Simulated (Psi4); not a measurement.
**[CHO3]− (bicarbonate) at PBE/def2-SVP (sweep point 4)**

What is the vertical ionisation energy of [CHO3]− (bicarbonate) at PBE/def2-SVP (sweep point 4)? 

The calculation is run with Psi4 1.11.

### Step 1. The molecule

The species is [CHO3]− (5 atoms), meant as a singlet with charge -1. SMILES: `O=C([O-])O`. The coordinates come from a PBE0-D4/def2-TZVPD relaxation. This is one conformer, not always the lowest.

Bond lengths: O1–C2 1.247 Å, C2–O3 1.231 Å, C2–O4 1.429 Å, O4–H5 0.962 Å. Angles: O1–C2–O3 132.2°, O1–C2–O4 113.6°, O3–C2–O4 114.3°, C2–O4–H5 101.8°.

### Step 2. The energy at PBE/def2-SVP (sweep point 4)

File run.py:

```python
import psi4

psi4.set_memory('1600 MB')
psi4.set_num_threads(1)
psi4.set_output_file('run.log', False)

mol = psi4.geometry("""
-1 1
O      0.160900    -1.120800    -0.668400
C      0.199300    -0.303100     0.271800
O      0.625100    -0.387700     1.423300
O     -0.358100     0.971500    -0.056000
H     -0.627200     0.840200    -0.970600
symmetry c1
""")

psi4.set_options({
    'basis': 'def2-SVP',
    'reference': 'rks',
    'puream': True,
    'scf_type': 'pk',
    'dft_radial_points': 99,
    'dft_spherical_points': 590,
})

e, wfn = psi4.energy("pbe", return_wfn=True)
print(f'pbe energy: {e:.10f} Eh')
```

Started as:

```sh
python run.py
```

run.log:

```text
[...]
  Running in c1 symmetry.
[...]
  Nuclear repulsion =  113.495534010708070
[...]
  Multiplicity = 1
[...]
  Nalpha       = 16
  Nbeta        = 16
[...]
    Number of basis functions: 61
[...]
   @RKS iter   1:  -263.61455875372690   -8.98462e-02   1.57215e-02 DIIS/ADIIS
[...]
   @RKS iter  10:  -263.96622022415312   -3.59597e-09   1.43883e-07 DIIS
[...]
    Orbital Energies [Eh]
    ---------------------
    Doubly Occupied:
       1A    -18.532458     2A    -18.461679     3A    -18.457386
       4A     -9.763912     5A     -0.738041     6A     -0.641220
       7A     -0.613188     8A     -0.272448     9A     -0.157950
      10A     -0.142964    11A     -0.137242    12A     -0.094797
      13A     -0.016730    14A      0.015876    15A      0.024944
      16A      0.053631
[...]
  @RKS Final Energy:  -263.96622022415312
   => Energetics <=
    Nuclear Repulsion Energy =            113.4955340107080701
    One-Electron Energy =                -596.4966940049480399
    Two-Electron Energy =                 250.6355569797878502
    DFT Exchange-Correlation Energy =     -31.6006172097010030
    Empirical Dispersion Energy =           0.0000000000000000
    VV10 Nonlocal Energy =                  0.0000000000000000
    Total Energy =                       -263.9662202241531190
[...]
 Multipole Moments:
 ------------------------------------------------------------------------------------
     Multipole            Electronic (a.u.)      Nuclear  (a.u.)        Total (a.u.)
 ------------------------------------------------------------------------------------
 L = 1.  Multiply by 2.5417464519 to convert [e a0] to [Debye]
 Dipole X            :          0.3132683           -0.7201993           -0.4069309
 Dipole Y            :         -0.3913007            0.9626795            0.5713788
 Dipole Z            :          0.5134817           -1.1166492           -0.6031674
 Magnitude           :                                                    0.9251364
[...]
```

The script printed:

```text
pbe energy: -263.9662202242 Eh
```

Run time: 5.7 s. Hardware: 1 thread of Intel Xeon 6975P-C (Granite Rapids), shared host; peak memory 0.68 GiB.

### Step 3. Doublet neutral CHO3, same level

File calc.py:

```python
import psi4

psi4.set_memory(1600000000)
psi4.set_num_threads(1)
psi4.core.set_output_file('run.log', False)

molecule = psi4.geometry("""
0 2
O      0.160900    -1.120800    -0.668400
C      0.199300    -0.303100     0.271800
O      0.625100    -0.387700     1.423300
O     -0.358100     0.971500    -0.056000
H     -0.627200     0.840200    -0.970600
units angstrom
symmetry c1
""")

options = {'basis': 'def2-SVP', 'reference': 'uks', 'puream': True, 'scf_type': 'pk', 'dft_radial_points': 99, 'dft_spherical_points': 590, 'maxiter': 150}
psi4.set_options(options)

E, wfn = psi4.energy('pbe', return_wfn=True)
print(f'total energy {E:.8f} hartree = {E * 27.211386:.5f} eV')
```

Started as:

```sh
python calc.py
```

run.log:

```text
[...]
  Running in c1 symmetry.
[...]
  Nuclear repulsion =  113.495534010708070
[...]
  Multiplicity = 2
[...]
  Nalpha       = 16
  Nbeta        = 15
[...]
    Number of basis functions: 61
[...]
   @UKS iter   1:  -263.69101594856323   -1.66303e-01   1.09779e-02 DIIS/ADIIS
[...]
   @UKS iter  11:  -263.85981801632414   -9.48944e-09   9.04553e-07 DIIS
[...]
   @S^2 Observed:                7.532875816E-01
[...]
    Orbital Energies [Eh]
    ---------------------
    Alpha Occupied:
       1A    -18.843023     2A    -18.832550     3A    -18.820391
       4A    -10.087910     5A     -1.069866     6A     -0.978318
       7A     -0.949865     8A     -0.563741     9A     -0.494363
      10A     -0.463132    11A     -0.457994    12A     -0.411096
      13A     -0.328916    14A     -0.320656    15A     -0.316416
      16A     -0.304642
    Alpha Virtual:
      17A     -0.025163    18A      0.021920    19A      0.115967
      20A      0.207203    21A      0.317989    22A      0.380934
      23A      0.411669    24A      0.434323    25A      0.495062
[...]
  @UKS Final Energy:  -263.85981801632414
   => Energetics <=
    Nuclear Repulsion Energy =            113.4955340107080701
    One-Electron Energy =                -586.4538123253972799
    Two-Electron Energy =                 240.2851101660584447
    DFT Exchange-Correlation Energy =     -31.1866498676933901
    Empirical Dispersion Energy =           0.0000000000000000
    VV10 Nonlocal Energy =                  0.0000000000000000
    Total Energy =                       -263.8598180163241409
[...]
 Multipole Moments:
 ------------------------------------------------------------------------------------
     Multipole            Electronic (a.u.)      Nuclear  (a.u.)        Total (a.u.)
 ------------------------------------------------------------------------------------
 L = 1.  Multiply by 2.5417464519 to convert [e a0] to [Debye]
 Dipole X            :          0.4182113           -0.7201993           -0.3019880
 Dipole Y            :         -0.7287126            0.9626795            0.2339670
 Dipole Z            :          0.4765112           -1.1166492           -0.6401379
 Magnitude           :                                                    0.7454622
[...]
```

The script printed:

```text
total energy -263.85981802 hartree = -7179.99136 eV
```

Run time: 8.1 s. Hardware: 1 thread of Intel Xeon 6975P-C (Granite Rapids), shared host; peak memory 0.68 GiB.

### Step 4. Outcome

Level: PBE/def2-SVP (sweep point 4).

| quantity | value |
| --- | --- |
| singlet [CHO3]−: total energy | -263.96622 Eh |
| singlet [CHO3]−: HOMO energy | 1.46 eV |
| singlet [CHO3]−: LUMO energy | 6.63 eV |
| singlet [CHO3]−: HOMO–LUMO gap (to an unbound level, set by the basis) | 5.17 eV |
| doublet neutral CHO3: total energy | -263.85982 Eh |
| doublet neutral CHO3: dipole moment | 1.89 D |
| doublet neutral CHO3: HOMO energy (highest over α and β) | -8.03 eV |
| doublet neutral CHO3: LUMO energy (lowest over α and β) | -7.23 eV |
| doublet neutral CHO3: ⟨S²⟩ | 0.753 |
| vertical detachment energy (to the doublet neutral) | 2.895 eV |

What this shows: Removing an electron at fixed nuclei costs 2.90 eV (67 kcal/mol). The negative HOMO energy of the first species, -1.46 eV, lies 4.35 eV below that difference. The HOMO (singlet [CHO3]−) lies at positive energy, 1.46 eV, as semi-local functionals often give for anions; only total energies tell whether the electron is bound.
